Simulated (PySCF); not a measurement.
H₂S, charge +1, doublet, geometry from GFN2-xTB (a state made from the parent by changing its charge; the spin is typed, not shown lowest). Base run: PBE/6-311G** run with PySCF.

Input for PySCF:
```python
from pyscf import gto, scf, dft

mol = gto.M(
    atom='''
S    -0.00757534    0.10361495   -0.00257768
H    -0.92914297   -0.90072190    0.04307107
H     1.05034843   -0.75711727   -0.00182812
''',
    basis='6-311g**',
    charge=1,
    spin=1,
    verbose=5,
)

mf = dft.UKS(mol)
mf.xc = 'pbe'
mf.kernel()
```

Each row names what was changed in the base input (with any setting that the change needs).

| change | ΔE vs base (kcal/mol) | <S^2> | SCF cycles |
|---|---|---|---|
| base | 0.000 | 0.753 | 9 |
| charge = 2; multiplicity = 1 | 496.0 | 0.000 | 8 |
| reference = restricted open-shell | ___ | 0.750 | 7 |
| charge = 1; multiplicity = 6; reference = restricted open-shell | 423.6 | 8.750 | 8 |
| charge = 2; multiplicity = 3 | 511.8 | 2.003 | 9 |
| charge = 3; multiplicity = 2 | 1253.0 | 0.752 | 8 |
| charge = 0; multiplicity = 1 | -238.9 | 0.000 | 8 |
| charge = 1; multiplicity = 6 | 423.1 | 8.751 | 8 |
| charge = 1; multiplicity = 4 | ___ | ___ | 9 |

Q: Some entries are withheld; supply them.

A: 
- reference = restricted open-shell, ΔE vs base (kcal/mol): 0.87
- charge = 1; multiplicity = 4, ΔE vs base (kcal/mol): 190.1
- charge = 1; multiplicity = 4, <S^2>: 3.752

Open shells are given as the SCF converged; they aren't shown to be the lowest states, and a large step between rows can be another state.

All states are at the same geometry, so the differences are vertical. Another spin state of an ion may lie lower. Anions depend strongly on diffuse functions, and one that lies above the neutral species isn't bound at this level. A row whose <S^2> is well above S(S+1) is a mixture of spin states.
